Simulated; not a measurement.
C4H6, singlet: reading a ladder of total energies

Geometry: MP2(full)/6-31G*, from the G2/97 set.

```yaml
atoms:
  - { symbol: C, position_ang: [0.0000, -0.6728, 0.7860] }
  - { symbol: C, position_ang: [0.0000, 0.6728, 0.7860] }
  - { symbol: C, position_ang: [0.0000, -0.7820, -0.7219] }
  - { symbol: C, position_ang: [0.0000, 0.7820, -0.7219] }
  - { symbol: H, position_ang: [0.0000, -1.4224, 1.5725] }
  - { symbol: H, position_ang: [0.0000, 1.4224, 1.5725] }
  - { symbol: H, position_ang: [-0.8893, -1.2392, -1.1679] }
  - { symbol: H, position_ang: [0.8893, -1.2392, -1.1679] }
  - { symbol: H, position_ang: [0.8893, 1.2392, -1.1679] }
  - { symbol: H, position_ang: [-0.8893, 1.2392, -1.1679] }
```

Basis cc-pVDZ. Correlated methods freeze the noble-gas cores, which leaves 22 electrons in 82 orbitals. Prefix R: restricted or restricted open-shell reference.

Full CI isn't at hand for all of this; RCCSDT(Q) serves as the reference, and is uncertain by about the last step of the cluster series.

Runs differ by some tens of microhartree through their thresholds, so steps under 0.03 kcal/mol mean nothing.

```json
{"level": "RHF", "total energy (hartree)": "-154.911808"}
{"level": "RMP2", "total energy (hartree)": "-155.455233"}
{"level": "RCCSD", "total energy (hartree)": "-155.498328"}
{"level": "RCCSD(T)", "total energy (hartree)": "-155.519458"}
{"level": "RCCSDT", "total energy (hartree)": "-155.520132"}
{"level": "RCCSDT(Q)", "total energy (hartree)": "-155.521636"}
```

What is the correlation energy at RCCSDT(Q), and what share of it do RMP2 and RCCSD recover?

E(corr) = -155.521636 − (-154.911808) = -0.609828 hartree = -16.594 eV. RMP2: -0.543425 / -0.609828 = 89.11 %. RCCSD: -0.586520 / -0.609828 = 96.18 %.

By how many kcal/mol does RCCSD(T) miss RCCSDT(Q) (1 hartree = 627.509 kcal/mol), and which steps make up the rest?

-155.519458 − (-155.521636) = 0.002178 hartree = 1.37 kcal/mol. Steps: RCCSDT − RCCSD(T) = -0.42, RCCSDT(Q) − RCCSDT = -0.94 kcal/mol. Differences between like states or geometries often cancel part of this.

Run times: 16 timed runs behind this (inputs of 10 atoms) took 0.91 to 23 s of wall time each (median 3 s), on 1 to 2 threads of AMD EPYC 7R13, plus one NVIDIA H100 GPU for 3 of the runs. Of these: CCSD(T)/cc-pVDZ, 3.5 s on one thread; CCSDT(Q)/cc-pVDZ, 23 s on one NVIDIA H100 GPU, with 2 threads. Launch command of the longest: `dft run in.yaml --threads 2 --pin off --events-out ev --progress --plain --max-ram 24576MiB --backend cuda --devices 0, --max-vram 18GiB`. This isn't a like-for-like benchmark. The hosts and some GPUs were shared, so the times are rough. The program was a development build.
